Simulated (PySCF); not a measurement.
3-methyltetrahydrofuran, C5H10O.
Structure used (GFN2-xTB), in Å, numbered top down from 1:
```xyz
16
C5H10O angstrom
C     -1.8466   -0.4039    0.0214
C     -0.4759    0.0382    0.5075
C      0.6573   -0.9436    0.1607
C      1.8250   -0.0302   -0.2643
O      1.4220    1.3034   -0.0226
C      0.0203    1.3333   -0.1520
H     -1.8438   -0.5441   -1.0577
H     -2.1305   -1.3431    0.4905
H     -2.5948    0.3454    0.2705
H     -0.5060    0.1905    1.5901
H      0.3632   -1.5962   -0.6611
H      0.9242   -1.5656    1.0129
H      2.7381   -0.2028    0.3084
H      2.0491   -0.1630   -1.3325
H     -0.3409    2.2407    0.3317
H     -0.2683    1.3500   -1.2149
```

Vertical excitations from PySCF (density fitting, frozen core in the response, grid level 2 and gas phase unless stated; continuum runs use non-equilibrium linear response for the excitations) on a GFN2-xTB geometry. Reference run:

```tsv
settings	S1, eV (f)	S2, eV (f)	S3, eV (f)	S4, eV (f)	S5, eV (f)	S6, eV (f)	T1, eV (Tamm–Dancoff)	mean α (au)
PBE0/6-311G**, energy threshold 1e-07 Eh, fitting basis def2-qzvpp-jkfit, full TDDFT, 3 singlets	7.20 (0.011)	7.80 (0.044)	8.10 (0.010)	–	–	–	–	57.4
```

What do these settings give: (1) PBE0/def2-SVPD, IEF-PCM acetonitrile, fitting basis def2-universal-jkfit, full TDDFT, 25 singlets; (2) wB97X/pcSseg-1, full TDDFT, 25 singlets?

| settings | S1, eV (f) | S2, eV (f) | S3, eV (f) | S4, eV (f) | S5, eV (f) | S6, eV (f) | T1, eV (Tamm–Dancoff) | mean α (au) |
| --- | --- | --- | --- | --- | --- | --- | --- | --- |
| PBE0/def2-SVPD, IEF-PCM acetonitrile, fitting basis def2-universal-jkfit, full TDDFT, 25 singlets | 6.96 (0.006) | 7.63 (0.006) | 7.77 (0.056) | 7.98 (0.003) | 8.45 (0.002) | 8.47 (0.006) | 6.81 | 82.8 |
| wB97X/pcSseg-1, full TDDFT, 25 singlets | 7.99 (0.025) | 8.81 (0.045) | 9.23 (0.036) | 9.39 (0.006) | 9.62 (0.007) | 9.77 (0.006) | 7.84 | 55.3 |

(1) S1 moves by -0.24 eV; basis and environment change together, so the shift can't be laid on one. (2) S1 moves by +0.79 eV; functional and basis change together, so the shift can't be laid on one. States are counted by energy in each run and needn't keep their character from row to row.

All basis functions are spherical, in the Pople sets too.

Give the leading configurations of S1 (H = HOMO, L = LUMO) and the HOMO–LUMO gap of each run.

```
                                                                                         settings        S1 configurations (weight)  S1 (eV)  orbital gap (eV)  S1 − gap (eV)
 PBE0/6-311G**, energy threshold 1e-07 Eh, fitting basis def2-qzvpp-jkfit, full TDDFT, 3 singlets                          H→L 0.95     7.20              8.43          -1.23
PBE0/def2-SVPD, IEF-PCM acetonitrile, fitting basis def2-universal-jkfit, full TDDFT, 25 singlets              H→L 0.89, H→L+1 0.09     6.96              8.23          -1.27
                                                          wB97X/pcSseg-1, full TDDFT, 25 singlets  H→L 0.68, H→L+1 0.12, H→L+2 0.09     7.99             13.02          -5.03
```

The species at its GFN2-xTB geometry (one conformer only).

Wall time of the runs with 16 atoms in the input: TDDFT PBE0/6-311G**, 15 s; TDDFT wB97X/pcSseg-1, 39 s; TDDFT PBE0/def2-SVPD, 49 s. They ran on one thread of Arm Neoverse V1. This isn't a like-for-like benchmark. The hosts were shared with other jobs.
